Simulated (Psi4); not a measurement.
# BH2 (boron dihydride) at UHF/def2-TZVPPD

Aim: the vertical ionisation energy of BH2 (boron dihydride) at UHF/def2-TZVPPD, from 2 runs. 

The calculation is run with Psi4 1.11.

1 further run of the same task is left out (set aside as unsound or not needed).

## (1) The system as given

BH2 has 3 atoms, charge 0, and is taken as a doublet. As SMILES, `[BH2]`. The coordinates come from a PBE0-D4/def2-TZVP relaxation.

Bond lengths: B1–H2 1.191 Å, B1–H3 1.191 Å. Angles: H2–B1–H3 129.4°.

## (2) The energy at UHF/def2-TZVPPD

The input, job.json:

```json
{
 "schema_name": "qcschema_input",
 "schema_version": 1,
 "molecule": {
  "schema_name": "qcschema_molecule",
  "schema_version": 2,
  "symbols": ["B", "H", "H"],
  "geometry": [0.5009097, -0.31683148, 0.24515417, 0.55193231, 1.91792084, 0.51183232, -1.05286091, -1.60108936, -0.75700539],
  "molecular_charge": 0,
  "molecular_multiplicity": 2,
  "fix_symmetry": "c1"
 },
 "driver": "energy",
 "model": {
  "method": "scf",
  "basis": "def2-TZVPPD"
 },
 "keywords": {
  "reference": "uhf",
  "puream": true,
  "e_convergence": 1e-09,
  "d_convergence": 1e-08,
  "scf_type": "pk",
  "maxiter": 100
 }
}
```

Command:

```console
$ psi4 --qcschema job.json -n 1 --memory 2200MB
```

stdout:

```text
[...]
  Running in c1 symmetry.
[...]
  Nuclear repulsion =    4.687773208716163
[...]
  Multiplicity = 2
[...]
  Nalpha       = 4
  Nbeta        = 3
[...]
    Number of basis functions: 71
[...]
   @UHF iter   1:   -25.75076188723816   -6.99442e-01   1.27224e-03 DIIS/ADIIS
[...]
   @UHF iter  11:   -25.76082897770358   -1.41398e-12   3.28299e-09 DIIS
[...]
   @S^2 Observed:                7.538533543E-01
[...]
    Orbital Energies [Eh]
    ---------------------
    Alpha Occupied:
       1A     -7.643588     2A     -0.698758     3A     -0.525779
       4A     -0.347812
    Alpha Virtual:
       5A      0.042495     6A      0.051087     7A      0.136827
       8A      0.149463     9A      0.161740    10A      0.164556
      11A      0.170910    12A      0.181002    13A      0.184037
      14A      0.249894    15A      0.255740    16A      0.319152
      17A      0.339919    18A      0.357551    19A      0.374204
      20A      0.379176    21A      0.395110    22A      0.476719
      23A      0.490624    24A      0.607890    25A      0.636059
[...]
  @UHF Final Energy:   -25.76082897770358
   => Energetics <=
    Nuclear Repulsion Energy =              4.6877732087161625
    One-Electron Energy =                 -42.8960210298887432
    Two-Electron Energy =                  12.4474188434690038
    Total Energy =                        -25.7608289777035750
  UHF NO Occupations:
  HONO-2 :    2  A 1.9996306
  HONO-1 :    3  A 1.9984422
[...]
 Multipole Moments:
 ------------------------------------------------------------------------------------
     Multipole            Electronic (a.u.)      Nuclear  (a.u.)        Total (a.u.)
 ------------------------------------------------------------------------------------
 L = 1.  Multiply by 2.5417464519 to convert [e a0] to [Debye]
 Dipole X            :          0.6055142           -0.7658046           -0.1602904
 Dipole Y            :         -0.3459732            0.4375592            0.0915860
 Dipole Z            :          0.0000005            0.0000000            0.0000005
 Magnitude           :                                                    0.1846104
[...]
```

The result, in JSON:

```text
{
 "driver": "energy",
 "model": {
  "method": "scf",
  "basis": "def2-TZVPPD"
 },
 "success": true,
 "return_result": -25.760828977703575,
 "properties": {
  "calcinfo_nbasis": 71,
  "calcinfo_nmo": 71,
  "calcinfo_nalpha": 4,
  "calcinfo_nbeta": 3,
  "calcinfo_natom": 3,
  "nuclear_repulsion_energy": 4.6877732087161625,
  "return_energy": -25.760828977703575,
  "scf_one_electron_energy": -42.89602102988874,
  "scf_two_electron_energy": 12.447418843469004,
  "scf_dipole_moment": [-0.16029042208975797, 0.0915860001507447, 5.278610633784742e-07],
  "scf_total_energy": -25.760828977703575,
  "scf_iterations": 11
 }
}
```

It took 4.2 s on 1 thread of Intel Xeon at 2.50GHz (Skylake/Cascade Lake), shared host; peak memory 0.24 GiB.

## (3) The singlet cation: energy and gradient at HF/def2-TZVPPD

The input, bh2.inp:

```
memory 2.2 GB

molecule {
  1 1
  B      0.265070    -0.167660     0.129730
  H      0.292070     1.014920     0.270850
  H     -0.557150    -0.847260    -0.400590
  symmetry c1
}

set globals {
  reference     rhf
  puream        true
  e_convergence 1e-09
  d_convergence 1e-08
  scf_type      pk
}

e_tot, wfn = gradient("hf/def2-TZVPPD", return_wfn=True)
oeprop(wfn, "MAYER_INDICES", "DIPOLE", "LOWDIN_CHARGES", title="HF")
print_variables()
```

Command:

```console
$ psi4 bh2.inp bh2.out -n 1
```

bh2.out:

```text
[...]
  Running in c1 symmetry.
[...]
  Nuclear repulsion =    4.687773207578663
[...]
  Multiplicity = 1
[...]
  Nalpha       = 3
  Nbeta        = 3
[...]
    Number of basis functions: 71
[...]
   @RHF iter   1:   -25.40216736730429   -3.50848e-01   2.81121e-03 DIIS/ADIIS
[...]
   @RHF iter   8:   -25.44466774898745   -5.65947e-12   2.01917e-09 DIIS
[...]
    Orbital Energies [Eh]
    ---------------------
    Doubly Occupied:
       1A     -8.066251     2A     -1.005979     3A     -0.862251
    Virtual:
       4A     -0.286541     5A     -0.241920     6A     -0.110094
       7A     -0.047395     8A     -0.042034     9A     -0.029238
      10A     -0.015474    11A     -0.013342    12A     -0.007949
      13A     -0.006425    14A      0.015661    15A      0.056449
      16A      0.103807    17A      0.129857    18A      0.158983
      19A      0.168818    20A      0.176783    21A      0.184231
      22A      0.243337    23A      0.267365    24A      0.355446
      25A      0.378020    26A      0.386617    27A      0.421372
[...]
  @RHF Final Energy:   -25.44466774898745
   => Energetics <=
    Nuclear Repulsion Energy =              4.6877732075786627
    One-Electron Energy =                 -40.3959210625431098
    Two-Electron Energy =                  10.2634801059769938
    Total Energy =                        -25.4446677489874489
[...]
  -Total Gradient:
     Atom            X                  Y                   Z
    ------   -----------------  -----------------  -----------------
       1        0.062423414394    -0.035666617382    -0.000000000000
       2       -0.034844267906     0.011475557946     0.000000000214
       3       -0.027579146488     0.024191059436    -0.000000000214
[...]
 Multipole Moments:
 ------------------------------------------------------------------------------------
     Multipole            Electronic (a.u.)      Nuclear  (a.u.)        Total (a.u.)
 ------------------------------------------------------------------------------------
 L = 1.  Multiply by 2.5417464519 to convert [e a0] to [Debye]
 Dipole X            :          0.9991482           -0.7658046            0.2333436
 Dipole Y            :         -0.5708855            0.4375592           -0.1333263
 Dipole Z            :          0.0000000           -0.0000000            0.0000000
 Magnitude           :                                                    0.2687473
[...]
```

It took 6.6 s on 1 thread of Intel Xeon at 2.50GHz (Skylake/Cascade Lake), shared host; peak memory 0.24 GiB.

## (4) What came out

Level: UHF/def2-TZVPPD.

| quantity | value |
| --- | --- |
| doublet BH2: total energy | -25.76083 Eh |
| doublet BH2: dipole moment | 0.47 D |
| doublet BH2: HOMO energy (highest over α and β) | -9.46 eV |
| doublet BH2: LUMO energy (lowest over α and β) | 1.16 eV |
| doublet BH2: ⟨S²⟩ | 0.754 |
| singlet cation: total energy | -25.44467 Eh |
| singlet cation: HOMO energy | -23.46 eV |
| singlet cation: LUMO energy | -7.80 eV |
| singlet cation: HOMO–LUMO gap | 15.67 eV |
| singlet cation: largest force on an atom | 3.697 eV/Å |
| vertical ionisation energy (to the singlet cation) | 8.603 eV |

**Reading.** Removing an electron at fixed nuclei costs 8.60 eV (198 kcal/mol). 
